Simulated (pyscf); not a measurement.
**Substitution at Si: •H₂Si–Cl + SiH₄ -> H₃Si–SiH₂–Cl + H•**

Gas phase, doublet surface, charge 0. Bonds broken: Si2–H3. Bonds formed: Si1–Si2. Optimised with ωB97X-D3(BJ)/def2-SVP in PySCF. Correlated levels are frozen-core, on RHF or UHF. ΔMP2 is the change of the MP2 total energy from the triple- to the quadruple-zeta basis.

Transition state (Å):

```xyz
9

Si    -0.2545     1.0199    -0.3667
Si    -0.3378    -0.5882     1.3544
H      0.1447    -1.2013    -0.8831
H     -1.2880     0.8004    -1.4127
H      1.0906     1.1290    -0.9906
H      0.9751    -1.2728     1.5313
H     -1.4031    -1.6023     1.1082
H     -0.6643     0.1599     2.6068
Cl    -0.6680     2.8496     0.5398
```

One imaginary mode, 518i cm⁻¹; descent along it reached the two sides named, in the forms told below.

```tsv
bond	change	reactant side (Å)	saddle	product side
Si2–H3	breaks	1.684	2.370	3.9
Si1–Si2	forms	2.410	2.357	2.330
```

Electronic energies relative to the separated reactants (kcal/mol):

```json
[
 {"level": "ωB97X-D3(BJ)/def2-TZVP", "barrier": "14.4", "reaction energy": "+13.0", "reverse barrier": "1.4"},
 {"level": "PBE/def2-TZVP", "barrier": "16.4", "reaction energy": "+17.5", "reverse barrier": "-1.1"},
 {"level": "r²SCAN/def2-TZVP", "barrier": "16.6", "reaction energy": "+19.5", "reverse barrier": "-2.9"},
 {"level": "B3LYP-D3(BJ)/def2-TZVP", "barrier": "19.0", "reaction energy": "+20.1", "reverse barrier": "-1.0"},
 {"level": "PBE0-D3(BJ)/def2-TZVP", "barrier": "14.9", "reaction energy": "+15.6", "reverse barrier": "-0.7"},
 {"level": "M06-2X/def2-TZVP", "barrier": "20.3", "reaction energy": "+19.2", "reverse barrier": "1.1"},
 {"level": "ωB97M-D3(BJ)/def2-TZVP", "barrier": "19.6", "reaction energy": "+18.1", "reverse barrier": "1.5"},
 {"level": "HF/def2-TZVP", "barrier": "27.3", "reaction energy": "+19.2", "reverse barrier": "8.1"},
 {"level": "MP2/def2-QZVPP", "barrier": "18.7", "reaction energy": "+15.3", "reverse barrier": "3.3"},
 {"level": "CCSD/def2-TZVPP", "barrier": "22.3", "reaction energy": "+19.9", "reverse barrier": "2.4"},
 {"level": "CCSD(T)/def2-TZVPP", "barrier": "20.6", "reaction energy": "+18.7", "reverse barrier": "1.9"},
 {"level": "CCSD(T)/def2-TZVPP + ΔMP2(QZVPP)", "barrier": "19.6", "reaction energy": "+18.0", "reverse barrier": "1.6"}
]
```

With CCSD(T)/def2-TZVPP + ΔMP2(QZVPP) energies and thermal terms (ideal gas, 1 atm, RRHO with modes under 100 cm⁻¹ raised to 100, one conformer, R ln 2 for chiral ones without a mode under 150 cm⁻¹), in kcal/mol:

```
T (K)   ΔH‡   ΔG‡     ΔH     ΔG
-----  ----  ----  -----  -----
298    17.4  26.5  +15.9  +18.1
600    18.6  35.3  +17.5  +19.7
900    19.6  43.5  +18.9  +20.5
1200   20.6  51.3  +20.1  +20.8
```

On the reactant side the descent ends in an adduct with a Si–Si contact, 9.3 kcal/mol over the separated species and 5.0 kcal/mol under the saddle at ωB97X-D3(BJ)/def2-TZVP. At PBE, r²SCAN, B3LYP-D3(BJ), PBE0-D3(BJ) this geometry lies under the product side: in single points on another level's saddle the reverse barrier vanishes, and the forward threshold there is about the reaction energy. What is counted as formed (Si–Si) is already present as a longer contact in the reactant adduct; forming that adduct is a step of its own. This saddle turned up in a search for another step; its sides and bond changes are read from the two ends of the descent. The same reactants have a lower exit, to H₃Si–Cl + SiH₃• (barrier +9.2 kcal/mol at ωB97M-D3(BJ)/def2-TZVP, against +19.6 kcal/mol here). This is the saddle that the search found; another between the same sides may lie lower. The angle at the attacked Si is 59° (front-side attack). The CCSD(T) − MP2 part came from the unnamed code, without density fitting, on the same reference.
